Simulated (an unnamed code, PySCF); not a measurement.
Atom: iodine atom, I, net charge 0, doublet state.

Property: ionisation energy (to the triplet state of charge +1; each state is the SCF solution reached for its spin), in eV. Cores are frozen in the correlated levels unless marked. Open shells are spin-unrestricted. No spin-orbit coupling. Frozen are the shells of the preceding noble gas and the d and f shells that filled before the atom's block. In def2 rows, elements after Kr have scalar-relativistic effective core potentials. CBS(X,Y): correlation extrapolated as X^-3; Hartree-Fock from the larger set. The bracket is a focal-point correction in the basis named.

| level | program | ionisation energy (eV) |
|---|---|---|
| HF/def2-SVPD | unnamed code | 9.60 |
| HF/def2-TZVPPD | unnamed code | 9.55 |
| HF/def2-QZVPPD | unnamed code | 9.55 |
| r2SCAN/def2-TZVPD | unnamed code | 10.54 |
| PBE0/def2-TZVPD | unnamed code | 10.53 |
| wB97M-V/def2-TZVPD | unnamed code | 10.49 |
| wB97X-V/def2-TZVPD | unnamed code | 10.62 |
| RI-MP2/def2-TZVPPD | unnamed code | 10.25 |
| SCS-MP2/def2-SVPD | unnamed code | 10.12 |
| SCS-MP2/def2-TZVPPD | unnamed code | 10.25 |
| CCSD/def2-SVPD | unnamed code | 10.12 |
| CCSD/def2-TZVPPD | unnamed code | 10.27 |
| CCSD/def2-QZVPPD | unnamed code | 10.42 |
| CCSD/CBS(def2-TZVPPD,def2-QZVPPD) | unnamed code | 10.53 |
| CCSD(T)/def2-SVPD | unnamed code | 10.13 |
| CCSD(T)/def2-TZVPPD | unnamed code | 10.30 |
| CCSD(T)/def2-QZVPPD | unnamed code | 10.46 |
| RI-MP2/CBS(def2-TZVPPD,def2-QZVPPD)+[CCSD(T)-MP2]/def2-SVPD | unnamed code | 10.48 |
| RI-MP2/CBS(def2-TZVPPD,def2-QZVPPD)+[CCSD(T)-MP2]/def2-TZVPPD | unnamed code | 10.54 |
| RI-MP2/CBS(def2-TZVPPD,def2-QZVPPD)+[CCSD(T)-MP2]/def2-QZVPPD | unnamed code | 10.56 |
| CCSD(T)/CBS(def2-TZVPPD,def2-QZVPPD) | unnamed code | 10.59 |

For comparison, minus the highest occupied orbital energy (PySCF): 7.27 eV at TPSSh/def2-TZVPD, 8.39 eV at MN15/def2-TZVPD, 6.84 eV at BP86/def2-TZVPD.

The unnamed code is a first-principles code.
